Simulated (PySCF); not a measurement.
**AlO⁺, triplet along the distance Al1-O2**

Starting geometry (PBE0/def2-TZVP stationary point for this spin):

```xyz
2

Al    0.0000    0.0000    0.0000
O     0.0000    0.0000    1.7329
```

From there O2 moves along the line of the two atoms named below, all else staying in place; atoms are numbered as listed. Energies are in eV, counted from the starting geometry at the same level. Kohn–Sham curves keep the symmetry of the cluster determinant, unrestricted for open shells and where UHF breaks spin symmetry.

Basis 6-31G; PySCF 2.14.0. Only valence electrons are correlated (noble-gas cores frozen).

The reference follows the lowest state, whose symmetry changes along the scan.

Full CI is exact within this basis and frozen core; it isn't the basis-set limit.

```tsv
distance Al1-O2 (Å)	PBE0
1.389	4.036
1.522	1.440
1.733	0.000
1.920	-0.154
2.166	0.077
2.424	0.244
2.745	0.170
3.283	0.252
3.853	0.341
4.691	0.425
5.869	0.471
```

Task: Estimate the full CI curve in 6-31G from this one, knowing how PBE0 errs.

Result: The computed full CI values, in eV from the starting point, and the error of PBE0 against them:
| distance Al1-O2 (Å) | full CI | PBE0 less full CI |
| --- | --- | --- |
| 1.389 | 4.060 | -0.024 |
| 1.522 | 1.557 | -0.117 |
| 1.733 | 0.000 | 0.000 |
| 1.920 | -0.252 | 0.098 |
| 2.166 | -0.190 | 0.267 |
| 2.424 | -0.296 | 0.539 |
| 2.745 | -0.443 | 0.613 |
| 3.283 | -0.457 | 0.709 |
| 3.853 | -0.413 | 0.754 |
| 4.691 | -0.349 | 0.773 |
| 5.869 | -0.308 | 0.779 |

The error spans 0.896 eV and is largest, 0.779 eV, at 5.869 Å.

In so small a basis the reference is far from its limit while semilocal and hybrid functionals are nearer theirs, so the functionals' errors here hold much of the reference's basis and frozen-core error, which can add to them or hide them.

Timing: 142 timed runs behind this (inputs of 2 atoms) needed 0.11 to 36 s of wall time each (median 1.7 s), on one thread of Intel Xeon at 2.3 GHz. The hosts were shared, so the times are rough.
